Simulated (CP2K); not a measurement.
**BSiPH6 (SMILES B[SiH2]P): AM1**

Aim: the energy difference between two shapes of BSiPH6 at AM1, from 2 runs. 

The results are computed with CP2K 2026.2.

3 further runs of the same task are left out: 1 that didn't finish, 2 set aside as unsound or not needed.

### 1 The structure to begin with

BSiPH6: 9 atoms, total charge 0, spin state singlet. As SMILES, `B[SiH2]P`. The shape is that of a GFN2-xTB optimisation. This is one conformer, not always the lowest.

Bond lengths: B1–Si2 1.946 Å, Si2–P3 2.278 Å, B1–H4 1.171 Å, B1–H5 1.169 Å, Si2–H6 1.474 Å, Si2–H7 1.477 Å, P3–H8 1.383 Å, P3–H9 1.381 Å. Some angles: B1–Si2–P3 104.2°, B1–Si2–H6 119.6°, B1–Si2–H7 118.8°, P3–Si2–H6 101.9°, P3–Si2–H7 106.9°, Si2–B1–H4 121.9°, Si2–B1–H5 121.0°, Si2–P3–H8 94.9°, Si2–P3–H9 94.5°, H6–Si2–H7 103.6°.

### 2 Energy and forces at AM1

Contents of molecule.xyz:

```xyz
9

B     -1.030040     0.548650    -1.295510
Si     0.507190     0.499330    -0.103120
P     -0.166410    -0.829550     1.620720
H     -1.179740    -0.243780    -2.144330
H     -1.884140     1.333090    -1.145100
H      0.920230     1.725510     0.603070
H      1.779170    -0.058840    -0.604850
H     -0.046180    -2.011960     0.912860
H      1.099920    -0.962440     2.156260
```

Contents of qs.inp:

```
&GLOBAL
 PROJECT qs
 RUN_TYPE ENERGY_FORCE
 PRINT_LEVEL MEDIUM
&END GLOBAL

&FORCE_EVAL
 METHOD QUICKSTEP
 &DFT
  CHARGE 0
  MULTIPLICITY 1
  # Quickstep
  &QS
   METHOD AM1
   EPS_DEFAULT 1.0E-10
   &SE
    &COULOMB
     CUTOFF [angstrom] 50
     RC_RANGE [angstrom] 0
    &END COULOMB
    &EXCHANGE
     CUTOFF [angstrom] 50
     RC_RANGE [angstrom] 0
    &END EXCHANGE
   &END SE
  &END QS
  # cluster boundary conditions
  &POISSON
   PERIODIC NONE
   POISSON_SOLVER ANALYTIC
  &END POISSON
  # self-consistent field
  &SCF
   SCF_GUESS ATOMIC
   EPS_SCF 1.0E-06
   MAX_SCF 50
   &OT ON
    MINIMIZER DIIS
    PRECONDITIONER FULL_SINGLE_INVERSE
   &END OT
   &OUTER_SCF
    EPS_SCF 1.0E-06
    MAX_SCF 10
   &END OUTER_SCF
  &END SCF
  # extra output
  &PRINT
   &MOMENTS
    PERIODIC F
    REFERENCE COM
    MAX_MOMENT 1
   &END MOMENTS
   &MO_CUBES
    NLUMO 5
    NHOMO -1
    WRITE_CUBE F
   &END MO_CUBES
   &HIRSHFELD OFF
   &END HIRSHFELD
  &END PRINT
 &END DFT
 &SUBSYS
  # vacuum box
  &CELL
   ABC [angstrom] 15.7 15.7 16.3
   PERIODIC NONE
  &END CELL
  &TOPOLOGY
   COORD_FILE_NAME molecule.xyz
   COORD_FILE_FORMAT XYZ
   &CENTER_COORDINATES
   &END CENTER_COORDINATES
  &END TOPOLOGY
 &END SUBSYS
 &PRINT
  &FORCES ON
  &END FORCES
 &END PRINT
&END FORCE_EVAL
```

On the command line:

```console
$ OMP_NUM_THREADS=1 cp2k.psmp -i qs.inp -o qs.out
```

What it wrote:

```text
CP2K| version string:                                       CP2K version 2026.2
[...]
 GLOBAL| Method name                                                        CP2K
[...]
 GLOBAL| Run type                                                   ENERGY_FORCE
[...]
                             - Atoms:                                          9
[...]
                             - Spherical basis functions:                     18
[...]
 Number of electrons:                                                         18
[...]
     1 OT DIIS     0.80E-01    0.0     0.26055064       -10.5792428879 -1.06E+01
[...]
    20 OT DIIS     0.80E-01    0.0     0.00000095       -13.2712905078 -1.13E-10
  *** SCF run converged in    20 steps ***
  Core-core repulsion energy [eV]:                            712.66786509105350
  Core Hamiltonian energy [eV]:                              -508.57296796149632
  Two-electron integral energy [eV]:                        -1130.45015481931068
  Electronic energy [eV]:                                   -1073.79804537115183
  Total energy [eV]:                                         -361.13018028009822
  Atomic reference energy [eV]:                               362.95231124333435
  Heat of formation [kcal/mol]:                                42.01934156287682
[...]
 SE_DIPOLE| Moment [Debye]         -2.00656592       0.47203409       1.82367172
 SE_DIPOLE| Derivative [a.u.]       0.00000000       0.00000000       0.00000000
 *** WARNING in qs_scf_post_se.F:140 :: Printing of MO cube files not ***
 *** implemented for Semi-Empirical method.                           ***
 ENERGY| Total FORCE_EVAL ( QS ) energy [hartree]            -13.271290507837385
 FORCES| Atomic forces [hartree/bohr]
 FORCES|   Atom     x               y               z               |f|
 FORCES|      1  2.71065559E-02  2.11225127E-03  1.70983046E-02   3.21182035E-02
 FORCES|      2 -1.08039176E-02  7.49024786E-04 -5.87005474E-03   1.23184097E-02
 FORCES|      3  1.46392515E-02 -1.11869711E-02 -2.42267602E-03   1.85829321E-02
 FORCES|      4  8.28851845E-04 -9.92732472E-03 -1.00961532E-02   1.41834792E-02
 FORCES|      5 -9.34889203E-03  1.13405370E-02  2.38709826E-03   1.48898556E-02
 FORCES|      6 -4.87824606E-03 -5.88884141E-04 -4.15391256E-03   6.43421003E-03
 FORCES|      7 -5.87222571E-03  1.08624855E-04 -2.68075272E-03   6.45610326E-03
 FORCES|      8 -5.03702792E-03  4.42974632E-03  4.00409343E-03   7.81198227E-03
 FORCES|      9 -6.63434981E-03  2.96299576E-03  1.73405305E-03   7.46999874E-03
 FORCES| Sum    -2.98372438E-16  2.77555756E-16  2.08166817E-17
 FORCES| Total atomic force                                       4.08040003E-16
[...]
```

It took 1.2 s on 1 thread of Arm Neoverse N1, shared host; peak memory 0.14 GiB.

### 3 The distorted shape, same level

Contents of molecule.xyz:

```xyz
9

B     -1.046876     0.559212    -1.287939
Si     0.508245     0.475806    -0.088992
P     -0.186703    -0.830334     1.627341
H     -1.174056    -0.252438    -2.166420
H     -1.874358     1.331099    -1.177034
H      0.956062     1.715023     0.587303
H      1.758214    -0.049661    -0.621955
H     -0.014196    -1.972595     0.917170
H      1.082321    -0.973180     2.177324
```

Contents of qs.inp:

```
&GLOBAL
  PROJECT qs
  RUN_TYPE ENERGY_FORCE
  PRINT_LEVEL MEDIUM
&END

&FORCE_EVAL
  METHOD QS
  &DFT
    ! Quickstep
    &QS
      METHOD AM1
      EPS_DEFAULT 1.0E-10
      &SE
        &COULOMB
          CUTOFF [angstrom] 50
          RC_RANGE [angstrom] 0
        &END
        &EXCHANGE
          CUTOFF [angstrom] 50
          RC_RANGE [angstrom] 0
        &END
      &END
    &END
    ! isolated system
    &POISSON
      PERIODIC NONE
      POISSON_SOLVER ANALYTIC
    &END
    &SCF
      SCF_GUESS ATOMIC
      EPS_SCF 1.0E-06
      MAX_SCF 50
      &OT
        MINIMIZER DIIS
        PRECONDITIONER FULL_SINGLE_INVERSE
      &END
      &OUTER_SCF
        EPS_SCF 1.0E-06
        MAX_SCF 10
      &END
    &END
    ! extra output
    &PRINT
      &MOMENTS
        PERIODIC F
        REFERENCE COM
        MAX_MOMENT 1
      &END
      &MO_CUBES
        NLUMO 5
        NHOMO -1
        WRITE_CUBE F
      &END
      &HIRSHFELD OFF
      &END
    &END
  &END
  ! atoms, cell and kinds
  &SUBSYS
    ! vacuum box
    &CELL
      ABC 15.6 15.7 16.3
      PERIODIC NONE
    &END
    &TOPOLOGY
      COORD_FILE_NAME molecule.xyz
      COORD_FILE_FORMAT XYZ
      &CENTER_COORDINATES
      &END
    &END
  &END
  ! extra output
  &PRINT
    &FORCES ON
    &END
  &END
&END
```

On the command line:

```console
$ OMP_NUM_THREADS=1 cp2k.psmp -i qs.inp -o qs.out
```

What it wrote:

```text
CP2K| version string:                                       CP2K version 2026.2
[...]
 GLOBAL| Method name                                                        CP2K
[...]
 GLOBAL| Run type                                                   ENERGY_FORCE
[...]
                             - Atoms:                                          9
[...]
                             - Spherical basis functions:                     18
[...]
 Number of electrons:                                                         18
[...]
     1 OT DIIS     0.80E-01    0.0     0.26137509       -10.5838250471 -1.06E+01
[...]
    21 OT DIIS     0.80E-01    0.0     0.00000099       -13.2682902878 -6.91E-11
  *** SCF run converged in    21 steps ***
  Core-core repulsion energy [eV]:                            713.23939022791399
  Core Hamiltonian energy [eV]:                              -508.46562435153510
  Two-electron integral energy [eV]:                        -1131.64461203771384
  Electronic energy [eV]:                                   -1074.28793037039213
  Total energy [eV]:                                         -361.04854014247803
  Atomic reference energy [eV]:                               362.95231124333435
  Heat of formation [kcal/mol]:                                43.90200801063243
[...]
 SE_DIPOLE| Moment [Debye]         -1.96778687       0.42928283       1.69834104
 SE_DIPOLE| Derivative [a.u.]       0.00000000       0.00000000       0.00000000
 *** WARNING in qs_scf_post_se.F:140 :: Printing of MO cube files not ***
 *** implemented for Semi-Empirical method.                           ***
 ENERGY| Total FORCE_EVAL ( QS ) energy [hartree]            -13.268290287860612
 FORCES| Atomic forces [hartree/bohr]
 FORCES|   Atom     x               y               z               |f|
 FORCES|      1  4.53638118E-02 -2.90287130E-02 -9.80443403E-04   5.38656001E-02
 FORCES|      2 -1.82396934E-02  9.50371685E-03 -6.59807754E-03   2.15995758E-02
 FORCES|      3  1.83916517E-02 -4.36252346E-03  5.20811897E-03   1.96063502E-02
 FORCES|      4  2.97475966E-03  4.23207815E-03  6.25531778E-03   8.11718431E-03
 FORCES|      5 -2.65155917E-02  2.74962485E-02  5.58016353E-03   3.86038665E-02
 FORCES|      6 -6.10506274E-03 -1.91024484E-03 -4.23822583E-03   7.67355098E-03
 FORCES|      7 -2.71292940E-04 -3.83921432E-03 -4.90123239E-03   6.23179311E-03
 FORCES|      8 -5.87973161E-03 -6.64307080E-03 -1.86596156E-03   9.06550859E-03
 FORCES|      9 -9.71885085E-03  4.55172295E-03  1.54034043E-03   1.08419045E-02
 FORCES| Sum    -1.52655666E-16  1.80411242E-16  3.60822483E-16
 FORCES| Total atomic force                                       4.31329147E-16
[...]
```

It took 1.2 s on 1 thread of Arm Neoverse N1, shared host; peak memory 0.14 GiB.

### 4 Summary of results

At AM1:

| quantity | value |
| --- | --- |
| first shape: total energy | -13.27129 Eh |
| first shape: dipole moment | 2.75 D |
| first shape: heat of formation at this unrelaxed shape | 42.0 kcal/mol |
| first shape: largest force on an atom | 1.652 eV/Å |
| distorted shape: total energy | -13.26829 Eh |
| distorted shape: dipole moment | 2.63 D |
| distorted shape: heat of formation at this unrelaxed shape | 43.9 kcal/mol |
| distorted shape: largest force on an atom | 2.770 eV/Å |
| energy change with the atoms displaced | 0.082 eV |

**Reading.** With the atoms displaced the energy rises by 0.08 eV (1.9 kcal/mol). The first shape isn't relaxed at this level, so the change isn't measured from a minimum. The largest force (first shape) is 1.65 eV/Å: the shape isn't a stationary point for this species at this level.
